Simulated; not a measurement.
`CC(C)S` → `C[CH]C`• + `[SH]`• at 700 K and 1 bar (homolysis of the C–S bond).

Computed with an electronic-structure code on PBE0-D4/def2-TZVP structures; ΔE is electronic, products minus reactants. CCSD(T)/CBS is the MP2 limit (def2-TZVPP, def2-QZVPP) plus CCSD(T) − MP2 in def2-TZVPP, frozen cores. This one scheme is used for every species. Open shells (•) are unrestricted, without spin–orbit coupling. Each species was taken in one conformer, which may not be the lowest.

```json
{"species": "`CC(C)S`", "CCSD(T)/CBS energy (Eh)": "-516.75483", "H − E (kJ/mol)": "342.6", "S (J/(mol·K))": "422.7"}
{"species": "`C[CH]C`•", "CCSD(T)/CBS energy (Eh)": "-118.31020", "H − E (kJ/mol)": "289.8", "S (J/(mol·K))": "380.9"}
{"species": "`[SH]`•", "CCSD(T)/CBS energy (Eh)": "-398.31908", "H − E (kJ/mol)": "36.7", "S (J/(mol·K))": "223.0"}
```

H − E and S are ideal-gas, rigid-rotor, harmonic terms from PBE0-D4/def2-TZVP, for one conformer and one mirror image of each species, with the whole ground term of open shells counted as degenerate. 1 Eh = 2625.50 kJ/mol, R = 8.31446 J/(mol·K).

Task: By hand: ΔE, ΔH, ΔS and ΔG.

Result: ΔE = (-118.31020) + (-398.31908) − (-516.75483) = 0.12555 Eh = 329.6 kJ/mol. Δ(H − E) = 289.8 + 36.7 − 342.6 = -16.1, so ΔH = 313.5 kJ/mol. ΔS = 380.9 + 223.0 − 422.7 = 181.2 J/(mol·K). ΔG = 313.5 − 700 × (181.2)/1000 = 186.7 kJ/mol.

Task: By hand: the equilibrium constant, and the temperature at which ΔG would vanish if ΔH and ΔS stayed fixed.

Result: log₁₀ K = −ΔG/(RT ln 10) = -13.9. ΔG = 0 at ΔH/ΔS = 1730 K.

The number of gas molecules changes by +1, which sets the sign of ΔS. A doubt of 5 kJ/mol in ΔE shifts log₁₀ K by 0.4 here. Other conformers and mirror images would add mixing entropy, several J/(mol·K) or more a flexible species. These are equilibria of isolated gas molecules and say nothing of rates. Largest T1 diagnostic: 0.011 (customary marks: 0.02 for closed shells, 0.045 for open ones).

Wall times of runs on species here (2 to 12 atoms): PBE0-D4/def2-TZVPP single point (3 runs), 1 to 3.3 s each on 2 to 4 threads; CCSD(T)/def2-QZVPP single point, 5.5 s on 2 threads; PBE0-D4/def2-TZVP relaxation (3 runs), 1.9 to 21 s each on 2 to 4 threads; MP2/def2-QZVPP single point (2 runs), 14 to 18 s each on 2 to 4 threads; CCSD(T)/def2-TZVPP single point (3 runs), 1.4 s to 6.4 min each on 2 to 4 threads; PBE0-D4/def2-TZVP vibrational analysis (3 runs), 3.9 to 93 s each on 2 to 4 threads. The processor was AMD EPYC 7R13 (where recorded). Some hosts were shared, so the times are rough. The program was a development build.
